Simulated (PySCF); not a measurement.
These 2 structures share the formula C10H9N. Computed with PySCF, PBE0-D3(BJ)/def2-SVP geometry optimisation, gas phase. Energies are electronic, without zero-point or thermal terms, for one conformer each. No frequencies were run at this level. Point groups hold within 0.08 Å.

Task: Order them by energy at this level, lowest first, and give relative energies in kcal/mol.
A. 8-methylisoquinoline (`c1c2cccc(C)c2cnc1`)
B. `[cH:1]1[cH:2][cH:3][c:4](-[n:5]2[cH:6][cH:7][cH:8][cH:9]2)[cH:10][cH:11]1` with C3–C4–N5–C6 145°

Result: A (0.0), B (12.1).

```json
{"SMILES": "Cc1cccc2ccncc12", "E (Eh)": "-440.43059", "E rel (kcal/mol)": "0.0", "dipole (D)": "2.39", "point group": "Cs", "A, B, C (MHz)": "1916, 1140, 717.8"}
{"SMILES": "c1ccc(-n2cccc2)cc1", "E (Eh)": "-440.41134", "E rel (kcal/mol)": "12.1", "dipole (D)": "1.55", "point group": "C2", "A, B, C (MHz)": "3521, 705.4, 605.2"}
```

Task: As an exercise, what shares would exp(−E/RT) give at 2000 K from these electronic energies alone (no entropy, no degeneracies)?

Result: RT = 3.974 kcal/mol: Cc1cccc2ccncc12 95.4 %, c1ccc(-n2cccc2)cc1 4.6 %.

Cost: of two timed runs behind this (PBE0-D3(BJ)/def2-SVP geometry optimisation; inputs of 20 atoms), the shorter took 2.1 min of wall time and the longer 5.8 min, on one thread of AMD EPYC 9R45 or Arm Neoverse N1. The hosts were shared with other jobs.
